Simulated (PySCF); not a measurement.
Two species compared at the same levels of theory.

First species: Trichlorofluoromethane, CCl3F.
Atom-mapped SMILES: `[F:1][C:2]([Cl:3])([Cl:4])[Cl:5]`

Second species: C4H5OP.
InChI=1S/C4H5OP/c1-4-2-6-3-5-4/h2-3H,1H3

Levels: B3LYP/def2-SVPD for dipole moment, HOMO energy, LUMO energy, HOMO–LUMO gap, static isotropic polarisability and electronic spatial extent ⟨r²⟩ about the centre of nuclear charge; TDDFT B3LYP/def2-SVPD for lowest singlet excitation; TDA B3LYP/def2-SVPD for lowest triplet excitation (Tamm–Dancoff); GFN2-xTB for rotational constant A and rotational constant C. Geometries: GFN2-xTB. Each species is one conformer at its optimised geometry, gas phase, non-relativistic unless stated. Electronic properties by PySCF.

**Question.** Which has the higher S1 energy?

**Answer.** The first: 6.05 eV against 5.23 eV, a difference of 0.82 eV.

**Question.** Which of the two has the higher T1 energy, and by how much?

**Answer.** The first: 5.53 eV against 3.24 eV, a difference of 2.29 eV.

**Question.** Which of the two has the higher static isotropic polarisability, and by how much?

**Answer.** The second: 72.6 au against 57.3 au, a difference of 15.3 au.

**Question.** Which of the two has the higher HOMO energy, and by how much?

**Answer.** The second: -6.43 eV against -8.98 eV, a difference of 2.55 eV.

**Question.** Which has the higher HOMO–LUMO gap?

**Answer.** The first: 7.28 eV against 5.45 eV, a difference of 1.83 eV.

**Question.** Which has the higher dipole moment?

**Answer.** The second: 1.76 D against 0.41 D, a difference of 1.35 D.

**Question.** Which has the higher LUMO energy?

**Answer.** The second: -0.98 eV against -1.70 eV, a difference of 0.72 eV.

**Question.** Which has the higher rotational constant C?

**Answer.** The second: 1.880 GHz against 1.709 GHz, a difference of 0.171 GHz.

On the first: No computed singlet falls in the visible range (750 to 380 nm, 1.65 to 3.26 eV); S1 lies 2.79 eV above its blue end. The vertical singlet–triplet gap S1 − T1 is 0.52 eV (TDDFT singlet less Tamm–Dancoff triplet; S1: HOMO→LUMO, weight 0.99; T1: HOMO→LUMO, weight 0.93).

On the second: No computed singlet falls in the visible range (750 to 380 nm, 1.65 to 3.26 eV); S1 lies 1.97 eV above its blue end.

Run times: of two timed runs behind this (TDDFT B3LYP/def2-SVPD; inputs of 5 to 11 atoms), the shorter took 8.2 s of wall time and the longer 56 s, on one thread of Intel Xeon at 2.5 GHz (where recorded). Some hosts were shared with other jobs.
